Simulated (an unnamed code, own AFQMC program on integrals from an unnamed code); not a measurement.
## Atomization energy of CH6ClGaOSi, singlet

```yaml
atoms:
  - { symbol: C, position_ang: [-1.1430, 1.7627, 0.2701] }
  - { symbol: Ga, position_ang: [0.1872, 0.8977, -0.8538] }
  - { symbol: Cl, position_ang: [1.0544, 1.8330, -2.5815] }
  - { symbol: O, position_ang: [0.8382, -0.7299, -0.5832] }
  - { symbol: Si, position_ang: [0.8292, -2.0883, 0.3541] }
  - { symbol: H, position_ang: [-0.6530, 2.5416, 0.8744] }
  - { symbol: H, position_ang: [-1.9070, 2.2463, -0.3555] }
  - { symbol: H, position_ang: [-1.6194, 1.0359, 0.9428] }
  - { symbol: H, position_ang: [-0.2014, -1.9906, 1.4400] }
  - { symbol: H, position_ang: [2.1648, -2.2799, 0.9956] }
  - { symbol: H, position_ang: [0.5155, -3.2854, -0.4821] }
```

Atoms in their ground-state spins without spin–orbit coupling (mostly on UHF) minus the molecule (RHF), without zero-point energy. The geometry is a stationary point, not shown to be a minimum.

Basis def2-SVP. Only valence electrons are correlated. The unnamed code and our own AFQMC program on the same integrals; the CISD trial comes from CCSD amplitudes, and released means the phaseless constraint is let go. Uncertainties: one standard error, sampling alone. No spin–orbit coupling. The errors of all members are added in quadrature.

No full CI on the walks' own integrals is used here. The released AFQMC energy serves as the reference, which it does only where one determinant dominates, the energy is flat over the last release times and near the phaseless one (40 meV or 2 meV an electron, half that with transition metals). On small molecules, where full CI could be run and the noise was under 10 meV, such values lay within 10 meV of it in 19 cases of 20, a flattering rate, since the rule was set on those same cases; what remains of the bias isn't in the error bar. Each member takes its own surest rung, up to full CI.

The best estimate is CCSD(T) at the basis-set limit (CBS: def2-TZVPP and def2-QZVPP, with their diffuse functions for anions and beside diffuse sets, CCSD(T) itself extrapolated) plus the step from CCSD(T) to AFQMC with the constraint released in def2-SVP. Rows without CBS are in def2-SVP, the functionals in def2-TZVP; B2PLYP and the wave-function rows carry a basis error of their own. Core correlation and relativity beyond core potentials are missing, and ± holds the sampling alone.

Cautions: inner d shell frozen; no relativity below Rb; no spin-orbit coupling; CH₆ClGaOSi (singlet): the released value is read at 0.90 1/Eh with a noise of 14 meV, more than in the cases checked (meV from the phaseless value at times in 1/Eh: 10 ± 9 at 0.21, 11 ± 6 at 0.42, 22 ± 11 at 0.63, 33 ± 14 at 0.90).

| level | atomization energy (kcal/mol) |
| --- | --- |
| PBE | 887.5 |
| B3LYP | 876.3 |
| PBE0 | 879.8 |

(1) From these cheaper values, estimate the atomization energy at the level of the best estimate.

(1) 899.4 ± 0.3 kcal/mol (best estimate, highest rung released AFQMC).

```json
{"level": "HF", "atomization energy (kcal/mol)": "670.8", "error against the best estimate (kcal/mol)": "-228.7 ± 0.3"}
{"level": "MP2", "atomization energy (kcal/mol)": "852.9", "error against the best estimate (kcal/mol)": "-46.6 ± 0.3"}
{"level": "CCSD", "atomization energy (kcal/mol)": "834.9", "error against the best estimate (kcal/mol)": "-64.5 ± 0.3"}
{"level": "CCSD(T)", "atomization energy (kcal/mol)": "842.4", "error against the best estimate (kcal/mol)": "-57.0 ± 0.3"}
{"level": "ph-AFQMC/CISD", "atomization energy (kcal/mol)": "844.0 ± 0.2", "error against the best estimate (kcal/mol)": "-55.4 ± 0.4"}
{"level": "released AFQMC", "atomization energy (kcal/mol)": "843.0 ± 0.3", "error against the best estimate (kcal/mol)": "-56.4"}
{"level": "HF/CBS", "atomization energy (kcal/mol)": "673.7", "error against the best estimate (kcal/mol)": "-225.7 ± 0.3"}
{"level": "MP2/CBS", "atomization energy (kcal/mol)": "912.0", "error against the best estimate (kcal/mol)": "12.6 ± 0.3"}
{"level": "CCSD(T)/CBS", "atomization energy (kcal/mol)": "898.8", "error against the best estimate (kcal/mol)": "-0.6 ± 0.3"}
{"level": "r2SCAN", "atomization energy (kcal/mol)": "894.3", "error against the best estimate (kcal/mol)": "-5.1 ± 0.3"}
{"level": "wB97M-V", "atomization energy (kcal/mol)": "892.5", "error against the best estimate (kcal/mol)": "-6.9 ± 0.3"}
{"level": "B2PLYP", "atomization energy (kcal/mol)": "877.7", "error against the best estimate (kcal/mol)": "-21.7 ± 0.3"}
```

Correlation beyond CCSD(T) changes it by less than twice the noise. Going to the basis-set limit adds 56.4 kcal/mol at CCSD(T). The perturbative (T) step is worth +7.5 kcal/mol.

Best estimates are given only where the step beyond CCSD(T) is under 0.3 eV and no member's determinant is very poor (T1 over 0.05, or 0.07 for open shells, ⟨S²⟩ too high by 0.3, two states mixed), so the hardest cases are missing from such tables.

The functionals ran in a triple-zeta set and keep a basis error of their own, a few kJ/mol for each bond in atomization energies and more for double hybrids, so close places among them and the extrapolated levels can swap.

Each member of a difference takes its own highest rung, so a best estimate needn't equal the limit plus the step of one row. Released energies are given only where the last usable release times agree within the noise; a slower fall can still hide under it.

Cost (inputs of 11 atoms), on AMD EPYC 7R13 (Zen 3), for example: CCSD(T)/def2-SVP in the unnamed code, 2.9 s on one NVIDIA H100 GPU, with one thread; PBE/def2-SVP in the unnamed code, 6 s on one thread; PBE0/def2-SVP in the unnamed code, 8 s on one thread; B2PLYP/def2-SVP in the unnamed code, 10 s on one thread; wB97M-V/def2-SVP in the unnamed code, 28 s on one thread. The times give a sense of scale, and aren't a controlled comparison. The hosts and some GPUs were shared with other jobs. The unnamed code was a development build.
